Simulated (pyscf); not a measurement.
# Substitution at N: H₂B–NH₂ + H• → BH₂• + NH₃

Gas phase, doublet surface, charge 0. Bonds broken: B1–N2. Bonds formed: N2–H5. Optimised with ωB97X-D3(BJ)/def2-SVP in PySCF. MP2 and CC: frozen core, UHF for open shells. ΔMP2 is the change of the MP2 total energy from the triple- to the quadruple-zeta basis.

Transition state (Å):

```xyz
7

B     -1.1901    -0.5697    -0.7508
N     -0.1595     0.1803    -0.0352
H     -0.9047    -1.6778    -1.1377
H     -2.3073    -0.1104    -0.7604
H      0.0302     0.0224     1.3299
H     -0.2880     1.1888     0.0030
H      0.8027    -0.0306    -0.2897
```

One imaginary mode, 1860i cm⁻¹; descent along it reached the two sides named, in the forms told below.

```csv
bond,change,reactant side (Å),saddle,product side
B1–N2,breaks,1.393,1.462,1.625
N2–H5,forms,3.5,1.387,1.027
```

Electronic energies relative to the separated reactants (kcal/mol):

```json
[
 {"level": "ωB97X-D3(BJ)/def2-TZVP", "barrier": "18.1", "reaction energy": "+35.6", "reverse barrier": "-17.5"},
 {"level": "PBE/def2-TZVP", "barrier": "7.9", "reaction energy": "+36.7", "reverse barrier": "-28.8"},
 {"level": "r²SCAN/def2-TZVP", "barrier": "7.9", "reaction energy": "+33.2", "reverse barrier": "-25.3"},
 {"level": "B3LYP-D3(BJ)/def2-TZVP", "barrier": "11.0", "reaction energy": "+33.6", "reverse barrier": "-22.6"},
 {"level": "PBE0-D3(BJ)/def2-TZVP", "barrier": "11.6", "reaction energy": "+36.0", "reverse barrier": "-24.4"},
 {"level": "M06-2X/def2-TZVP", "barrier": "15.7", "reaction energy": "+35.5", "reverse barrier": "-19.9"},
 {"level": "ωB97M-D3(BJ)/def2-TZVP", "barrier": "16.5", "reaction energy": "+36.3", "reverse barrier": "-19.9"},
 {"level": "HF/def2-TZVP", "barrier": "32.2", "reaction energy": "+30.9", "reverse barrier": "1.4"},
 {"level": "MP2/def2-QZVPP", "barrier": "20.3", "reaction energy": "+36.0", "reverse barrier": "-15.8"},
 {"level": "CCSD/def2-TZVPP", "barrier": "18.2", "reaction energy": "+31.1", "reverse barrier": "-12.8"},
 {"level": "CCSD(T)/def2-TZVPP", "barrier": "17.1", "reaction energy": "+32.6", "reverse barrier": "-15.5"},
 {"level": "CCSD(T)/def2-TZVPP + ΔMP2(QZVPP)", "barrier": "16.7", "reaction energy": "+32.6", "reverse barrier": "-15.9"}
]
```

With CCSD(T)/def2-TZVPP + ΔMP2(QZVPP) energies and thermal terms (ideal gas, 1 atm, RRHO with modes under 100 cm⁻¹ raised to 100, one conformer, R ln 2 for rigid chiral ones), in kcal/mol:

| T (K) | ΔH‡ | ΔG‡ | ΔH | ΔG |
|---|---|---|---|---|
| 298 | 17.6 | 24.6 | +33.8 | +30.7 |
| 600 | 16.8 | 31.9 | +33.3 | +27.6 |
| 900 | 16.3 | 39.6 | +32.3 | +25.0 |
| 1200 | 15.8 | 47.5 | +31.1 | +22.7 |

On the product side the descent ends in an adduct with a B–N contact, 36.0 kcal/mol under the separated species and 18.5 kcal/mol under the saddle at ωB97X-D3(BJ)/def2-TZVP. At ωB97X-D3(BJ), PBE, r²SCAN, B3LYP-D3(BJ), PBE0-D3(BJ), M06-2X, ωB97M-D3(BJ), MP2, CCSD, CCSD(T), CCSD(T) the saddle lies under the separated products, which points to a path from their complex (located at ωB97X-D3(BJ) alone), and parting the products costs more than the saddle. What is counted as broken (B–N) persists as a longer contact in the product adduct; parting that adduct is a step of its own. Abstraction by the radical was not located in this set and often lies lower. This is the saddle that the search found; another between the same sides may lie lower. The angle at the attacked N is 121°. The CCSD(T) − MP2 part came from the unnamed code, without density fitting, on the same reference.
